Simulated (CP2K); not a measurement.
# HF/STO-3G run of C3H3N (E-propargylimine)

Aim: the energy change on altering one bond length of C3H3N (E-propargylimine) at HF/STO-3G, from 2 runs. 

Program for the calculation: CP2K 2026.2.

## 1. The structure to begin with

C3H3N has 7 atoms, charge 0, and is taken as a singlet. As SMILES, `[H]/N=C/C#C`. Geometry: relaxed at PBE0-D4/def2-TZVP.

Bond lengths: N2–C3 1.269 Å, C3–C4 1.429 Å, C4–C5 1.201 Å, H1–N2 1.019 Å, C3–H6 1.096 Å, C5–H7 1.065 Å. Angles: N2–C3–C4 121.8°, C3–C4–C5 176.6°, N2–C3–H6 123.7°, C4–C3–H6 114.5°, H1–N2–C3 110.0°, C4–C5–H7 178.7°.

## 2. The energy at HF/STO-3G

The input, molecule.xyz:

```xyz
7

H      0.841710    -2.014980     1.203370
N      0.102900    -1.529480     0.695820
C      0.496610    -0.371020     0.360310
C     -0.343680     0.528040    -0.365300
C     -0.996310     1.332180    -0.974190
H      1.491240     0.025700     0.594490
H     -1.592480     2.029580    -1.514510
```

The input, run.inp:

```
&GLOBAL
  PROJECT_NAME run
  RUN_TYPE ENERGY
  PRINT_LEVEL MEDIUM
&END

&FORCE_EVAL
  METHOD Quickstep
  &DFT
    BASIS_SET_FILE_NAME ./sto_3g.basis
    POTENTIAL_FILE_NAME POTENTIAL
    CHARGE 0
    MULTIPLICITY 1
    &QS
      METHOD GAPW
      EPS_DEFAULT 1.0E-10
    &END
    &MGRID
      CUTOFF 280
      REL_CUTOFF 50
      NGRIDS 4
    &END
    &POISSON
      PERIODIC NONE
      POISSON_SOLVER WAVELET
    &END
    # SCF settings
    &SCF
      SCF_GUESS ATOMIC
      EPS_SCF 1.0E-07
      MAX_SCF 80
      ADDED_MOS 3
      &DIAGONALIZATION
        ALGORITHM STANDARD
      &END
      &MIXING
        METHOD DIRECT_P_MIXING
        ALPHA 0.4
      &END
    &END
    &XC
      &XC_FUNCTIONAL NONE
      &END
      # exact exchange
      &HF
        FRACTION 1
        &SCREENING
          EPS_SCHWARZ 1.0E-10
          SCREEN_ON_INITIAL_P F
        &END
        &INTERACTION_POTENTIAL
          POTENTIAL_TYPE COULOMB
        &END
        &MEMORY
          MAX_MEMORY 1050
        &END
      &END
    &END
    &PRINT
      &MOMENTS
        PERIODIC F
        REFERENCE COM
        MAX_MOMENT 1
      &END
      &MO ON
        ENERGIES T
        OCCUPATION_NUMBERS T
        NDIGITS 6
        &EACH
          QS_SCF 0
        &END
        ADD_LAST NUMERIC
      &END
      &LOWDIN ON
      &END
      &HIRSHFELD OFF
      &END
      &MO_MOLDEN ON
        NDIGITS 8
      &END
    &END
  &END
  &SUBSYS
    # vacuum box
    &CELL
      ABC [angstrom] 14 14 14
      PERIODIC NONE
    &END
    &TOPOLOGY
      COORD_FILE_NAME molecule.xyz
      COORD_FILE_FORMAT XYZ
      &CENTER_COORDINATES
      &END
    &END
    &KIND H
      BASIS_SET STO-3G
      POTENTIAL ALL
      LEBEDEV_GRID 194
      RADIAL_GRID 100
    &END
    &KIND N
      BASIS_SET STO-3G
      POTENTIAL ALL
      LEBEDEV_GRID 194
      RADIAL_GRID 100
    &END
    &KIND C
      BASIS_SET STO-3G
      POTENTIAL ALL
      LEBEDEV_GRID 194
      RADIAL_GRID 100
    &END
  &END
&END
```

Run with:

```console
$ OMP_NUM_THREADS=1 cp2k.psmp -i run.inp -o run.out
```

Log (excerpt; [...] marks lines left out):

```text
CP2K| version string:                                       CP2K version 2026.2
[...]
 GLOBAL| Method name                                                        CP2K
[...]
 GLOBAL| Run type                                                         ENERGY
[...]
 DFT| Spin restricted Kohn-Sham (RKS) calculation                            RKS
 DFT| Multiplicity                                                             1
[...]
 DFT| Charge                                                                   0
[...]
 QS| Method:                                                                GAPW
[...]
 QS| Density cutoff [a.u.]:                                                140.0
[...]
 QS| Relative density cutoff [a.u.]:                                        25.0
[...]
                             - Atoms:                                          7
[...]
                             - Spherical basis functions:                     23
[...]
 Number of electrons:                                                         28
[...]
     1 P_Mix/Diag. 0.40E+00    2.2     1.26382742      -167.6839430444 -1.68E+02
[...]
    23 DIIS/Diag.  0.11E-06    1.5     0.00000008      -167.5509512939  5.68E-14
  *** SCF run converged in    23 steps ***
[...]
  Overlap energy of the core charge distribution:               0.00007164185659
  Self energy of the core charge distribution:               -139.36923847694641
  Core Hamiltonian energy:                                    -26.07695808389861
  Hartree energy:                                              55.50657758719633
  Exchange-correlation energy:                                  0.00000000000000
  Hartree-Fock Exchange energy:                               -23.22490383606565
[...]
                     Mulliken Population Analysis
 #  Atom  Element  Kind  Atomic population                           Net charge
       1     H        1          0.832081                              0.167919
       2     N        2          7.276743                             -0.276743
       3     C        3          5.939872                              0.060128
       4     C        3          6.036269                             -0.036269
       5     C        3          6.099957                             -0.099957
       6     H        1          0.927010                              0.072990
       7     H        1          0.888068                              0.111932
 # Total charge                             28.000000                 -0.000000
[...]
  Dipole moment [Debye]
    X=  0.1557287E+01 Y=  0.8919988E+00 Z=  0.2507954E+00  Total=      1.8120994
 ENERGY| Total FORCE_EVAL ( QS ) energy [hartree]           -167.550951293901932
[...]
```

Wall time 36 s (1 thread of Arm Neoverse V1, shared host); peak memory 0.99 GiB.

## 3. The distorted shape

The input, molecule.inp:

```
&GLOBAL
   PROJECT_NAME molecule
   RUN_TYPE ENERGY
   PRINT_LEVEL MEDIUM
&END

&FORCE_EVAL
   METHOD QS
   &DFT
      BASIS_SET_FILE_NAME ./sto_3g.basis
      POTENTIAL_FILE_NAME POTENTIAL
      CHARGE 0
      MULTIPLICITY 1
      &QS
         METHOD GAPW
         EPS_DEFAULT 1.0E-10
      &END
      &MGRID
         CUTOFF 280
         REL_CUTOFF 50
         NGRIDS 4
      &END
      # cluster boundary conditions
      &POISSON
         PERIODIC NONE
         POISSON_SOLVER WAVELET
      &END
      # self-consistent field
      &SCF
         SCF_GUESS ATOMIC
         EPS_SCF 1.0E-07
         MAX_SCF 150
         ADDED_MOS 3
         &DIAGONALIZATION
            ALGORITHM STANDARD
         &END
         &MIXING
            METHOD DIRECT_P_MIXING
            ALPHA 0.4
         &END
      &END
      &XC
         &XC_FUNCTIONAL NONE
         &END
         # exact exchange
         &HF
            FRACTION 1
            &SCREENING
               EPS_SCHWARZ 1.0E-10
               SCREEN_ON_INITIAL_P F
            &END
            &INTERACTION_POTENTIAL
               POTENTIAL_TYPE COULOMB
            &END
            &MEMORY
               MAX_MEMORY 1050
            &END
         &END
      &END
      # extra output
      &PRINT
         &MOMENTS
            PERIODIC F
            REFERENCE COM
            MAX_MOMENT 1
         &END
         &MO ON
            ENERGIES T
            OCCUPATION_NUMBERS T
            NDIGITS 6
            &EACH
               QS_SCF 0
            &END
            ADD_LAST NUMERIC
         &END
         &LOWDIN ON
         &END
         &HIRSHFELD OFF
         &END
      &END
   &END
   # atoms, cell and kinds
   &SUBSYS
      &CELL
         ABC [angstrom] 14.1 14.1 14.1
         PERIODIC NONE
      &END
      &COORD
         H      7.987048     4.975410     8.449468
         N      7.248238     5.460910     7.941918
         C      7.641948     6.619369     7.606408
         C      6.801658     7.518430     6.880798
         C      6.149028     8.322570     6.271908
         H      8.636578     7.016090     7.840588
         H      5.463422     9.124590     5.650532
      &END
      &KIND H
         BASIS_SET STO-3G
         POTENTIAL ALL
         LEBEDEV_GRID 194
         RADIAL_GRID 100
      &END
      &KIND N
         BASIS_SET STO-3G
         POTENTIAL ALL
         LEBEDEV_GRID 194
         RADIAL_GRID 100
      &END
      &KIND C
         BASIS_SET STO-3G
         POTENTIAL ALL
         LEBEDEV_GRID 194
         RADIAL_GRID 100
      &END
   &END
&END
```

Run with:

```console
$ OMP_NUM_THREADS=1 cp2k.psmp -i molecule.inp -o molecule.out
```

Log (excerpt; [...] marks lines left out):

```text
CP2K| version string:                                       CP2K version 2026.2
[...]
 GLOBAL| Method name                                                        CP2K
[...]
 GLOBAL| Run type                                                         ENERGY
[...]
 DFT| Spin restricted Kohn-Sham (RKS) calculation                            RKS
 DFT| Multiplicity                                                             1
[...]
 DFT| Charge                                                                   0
[...]
 QS| Method:                                                                GAPW
[...]
 QS| Density cutoff [a.u.]:                                                140.0
[...]
 QS| Relative density cutoff [a.u.]:                                        25.0
[...]
                             - Atoms:                                          7
[...]
                             - Spherical basis functions:                     23
[...]
 Number of electrons:                                                         28
[...]
     1 P_Mix/Diag. 0.40E+00    2.2     1.26342940      -167.5704011603 -1.68E+02
[...]
    24 DIIS/Diag.  0.24E-06    1.5     0.00000004      -167.5326644150  1.42E-13
  *** SCF run converged in    24 steps ***
[...]
  Overlap energy of the core charge distribution:               0.00006999043737
  Self energy of the core charge distribution:               -139.36923847694641
  Core Hamiltonian energy:                                    -26.13953261063117
  Hartree energy:                                              55.55700926608824
  Exchange-correlation energy:                                  0.00000000000000
  Hartree-Fock Exchange energy:                               -23.18609248040891
[...]
  Dipole moment [Debye]
    X=  0.1398595E+01 Y=  0.1100929E+01 Z=  0.9701127E-01  Total=      1.7825608
 ENERGY| Total FORCE_EVAL ( QS ) energy [hartree]           -167.532664415021031
[...]
```

Wall time 37 s (1 thread of Arm Neoverse V1, shared host); peak memory 0.99 GiB.

## 4. Outcome

Level: HF/STO-3G.

| quantity | value |
| --- | --- |
| first shape: total energy | -167.55095 Eh |
| first shape: dipole moment | 1.81 D |
| first shape: HOMO energy | -8.66 eV |
| first shape: LUMO energy | 6.41 eV |
| first shape: HOMO–LUMO gap | 15.07 eV |
| distorted shape: total energy | -167.53266 Eh |
| distorted shape: dipole moment | 1.78 D |
| distorted shape: HOMO energy | -8.55 eV |
| distorted shape: LUMO energy | 6.52 eV |
| distorted shape: HOMO–LUMO gap | 15.07 eV |
| energy change with the C5–H7 bond stretched from 1.065 to 1.224 Å | 0.498 eV |

With the C5–H7 bond stretched from 1.065 to 1.224 Å the energy rises by 0.50 eV (48.0 kJ/mol). The first shape isn't relaxed at this level, so the change isn't measured from a minimum. The minimal basis adds a large error of its own.
